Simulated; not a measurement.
Input for the program: U-CCSD(T)/cc-pV(T+d)Z on H2S (SMILES S), a point of a bond scan (R = 1.208 Å). Files ending in .json are basis or fitting sets from the Basis Set Exchange.

Input:
```yaml
crystal:
  periodic: [false, false, false]
  atoms:
    - {symbol: S, position_ang: [-0.00036763, 0.10310938, 0.00000000]}
    - {symbol: H, position_ang: [-0.87061427, -0.73519004, 0.00000000]}
    - {symbol: H, position_ang: [0.97319039, -0.82141573, 0.00000000]}
basis:
  gaussian:
    orbitals: cc-pV_T+d_Z.json
correlation: {method: ccsd_t, electrons: outside_noble_gas}
scf: {omitted_lower_state_checks: [cluster_reference]}
magnetization: {spin_polarized: true, initial_magnetization: 0}
```

The head of its log:

```
WARN dft: RAYON_NUM_THREADS=2 ignored (pool sized by the plan → 2); use --threads N
Functional definition: HF
these checks for a lower state are left out or cut short: cluster_reference
integrals: 0.05 GiB planned
374 factors; integrals over basis functions are off by at most 1.3e-3 eV
mean field: 0.10 GiB planned
mean field evaluation 1: about -10848.7520 eV, gradient 8.0e0 eV
mean field evaluation 2: about -10848.7543 eV, gradient 8.0e0 eV
mean field evaluation 4: about -10849.3207 eV, gradient 1.0e0 eV
mean field evaluation 8: about -10849.3335 eV, gradient 1.9e-3 eV
mean field -10849.33347277 eV, -398.7056511821 hartree, gradient 3.3e-6 eV, S^2 0.000000; 0 other end points of the search recorded, 0 dependent functions left out
5 core orbitals not correlated
reference -10849.33347277 eV, -398.7056511821 hartree; 4, 4 occupied and 58, 58 virtual orbitals, 374 factors
```

Q: What total energy does the run end on?

A: -398.9277 hartree (reference determinant -398.7057, T1 diagnostic 0.009).
